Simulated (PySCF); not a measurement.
**Structure elucidation problem**

Molecular formula: C4H7N. Simulated spectra:

1H NMR (600 MHz, computed): δ 7.86 (d, J = 17.0 Hz, 1H), 7.08 (dd, J = 17.0, 1.1 Hz, 1H), 2.66 (ttd, J = 7.4, 3.5, 1.1 Hz, 1H), 1.05 (m, 2H), 0.96 (m, 2H).

13C{1H} NMR (computed): δ 151.1 (CH2), 45.5 (CH), 13.4 (CH2, 2C).

All values are calculated (PySCF 2.14.0 with density-fitted response routines): GFN2-xTB structure, J: B3LYP/pcJ-1 (spin–dipole term only in couplings to heteroatoms), PBE0/pcSseg-1 with gauge-including orbitals. A single conformation, relativity neglected, one averaged value for each set of equivalent atoms, in vacuum.

δ = σ(ref) − σ, references computed at the same level: TMS for 1H (σref 31.72) and 13C (σref 186.93).

**Question.** Choose the structure that fits.
A. N[C@@H]1C=CC1
B. C=NC1CC1
C. CC(C)C#N
D. C#CCCN
E. C1=CCNC1

**Answer.** B. 

1. Rings plus π bonds: 2 (1 ring in the answer).
2. 3 carbon signals for 4 carbons: some carbons are equivalent by symmetry or fast rotation.
3. Carbon types of the structure: 1 × CH, 3 × CH2, which accounts for all hydrogens.
4. δC 151.1: C=N carbon.
5. δC 45.5, 13.4: three-membered-ring carbon.
6. δH 7.86, 7.08: hydrogen on a C=N carbon.
7. δH 2.66, 1.05, 0.96: hydrogen on a three-membered-ring carbon.
8. The protons at 7.86 and 7.08 share a coupling of 17.0 Hz (geminal).

The others: N[C@@H]1C=CC1 would give 4 carbon signals, not 3; CC(C)C#N would give 2 signals for carbon-bound and other non-exchanging H, not 5; C#CCCN would give 4 carbon signals, not 3; C1=CCNC1 would give 2 carbon signals, not 3.

Splittings below 1 Hz are ignored in the labels, and close J values are merged. Couplings among chemically equivalent protons are left out too, so labels in AA′BB′ or AA′XX′ sets are apparent multiplicities. Unscaled 3J(H,H) at this level run about 10 % above measured values. Shifts are as computed. Against solution values, carbons near 30 ppm lie about +3 ppm off and those near 130 ppm about +5 ppm. Of 1211 compounds with measured shifts, 218 miss one by over three times the rms of a fit or turn the order of signals round; such compounds aren't used in these exercises.

Wall time of the runs with 12 atoms in the input: PBE0/pcSseg-1 NMR shielding (5 runs), 6.6 to 12 s each; B3LYP/pcJ-1 indirect spin-spin coupling, 14 s. They ran on one thread (processor not recorded). Each time covers all that its run computed.
